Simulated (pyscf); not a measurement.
This saddle point was located with ωB97X-D3(BJ)/def2-SVP in PySCF.

```xyz
18

N     -0.5233    -1.7177     2.0012
Si    -0.1204    -0.4860     0.8094
Si     0.1521     1.5327     1.9010
Si    -2.1211     0.5931    -1.2292
Si     1.6050    -0.9239    -0.6695
H     -0.1332    -1.5839     2.9297
H     -0.4257    -2.6957     1.7383
H      0.7251     1.4142     3.2843
H     -1.1570     2.2428     2.0454
H      1.0658     2.3745     1.0743
H     -2.8214    -0.2028    -2.2836
H     -3.0615     1.4244    -0.4251
H     -0.6381     0.9587    -1.0756
H      2.6324    -1.8979    -0.1729
H      1.0593    -1.4898    -1.9450
H      2.2778     0.3737    -0.9738
O     -1.7617    -0.7756    -0.0962
H     -2.4567    -1.1901     0.4439
```
Charge 0, spin multiplicity 2.

Surface: doublet, charge 0. Lowest wavenumbers (cm⁻¹): 841i, 56, 77, 86, 101.

Question: Which two sides does it connect, and which bonds change?

Answer: H₂N–Si•(SiH₃)–SiH₃ + HO–SiH₃ <-> H₂N–Si(OH)(SiH₃)–SiH₃ + SiH₃•, a substitution at O read from left to right: O–Si broken and O–Si formed. At ωB97M-D3(BJ)/def2-TZVP it lies +19.7 kcal/mol from the left side and +15.0 kcal/mol from the right (each side as separated species at their lowest minima found). On the reactant side the descent ends in a bound adduct (not fully relaxed), 8.3 kcal/mol under the separated species and 29.9 kcal/mol under the saddle at ωB97X-D3(BJ)/def2-TZVP. H₂N–Si•(SiH₃)–SiH₃ lies 20.7 kcal/mol over its isomer •H₂Si–N(SiH₃)–SiH₃ (electronic energy, ωB97M-D3(BJ)/def2-TZVP). This is the saddle that the search found; another between the same sides may lie lower. The angle at the attacked O is 111°.
